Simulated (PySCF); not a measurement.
Gas-phase reaction: SiF4 + CHF + C2H2 (acetylene) → CH3SiF3 + 2 CF

Computed with PySCF and rigid-rotor harmonic-oscillator thermochemistry at 1 bar. † marks an energy on the PBE0/def2-TZVP geometry and frequencies; other levels use their own. 6-31G* has spherical d functions here. Open shells (unrestricted): CF (multiplicity 2); the rest are closed-shell singlets. Spin-orbit splitting is ignored; it lowers the true energy and changes the entropy of CF. B3LYP is the form with VWN-RPA correlation. CHF: computed as isolated molecules; such fragments, hydroxides, amides, oligomers or adducts are transient or little studied in the gas.

ωB97X-V/def2-TZVP† gives ΔH°(298 K) = 394 kJ.

What do B3LYP/6-31G*, BLYP/def2-TZVP†, PBE/def2-TZVP† give?

B3LYP/6-31G*: 370 kJ; BLYP/def2-TZVP†: 413 kJ; PBE/def2-TZVP†: 405 kJ. For scale, ΔH°(298 K) is 394 kJ at this level, 417 kJ at ωB97M-V/def2-TZVP†, and runs from 275 to 651 kJ over the 20 levels computed.
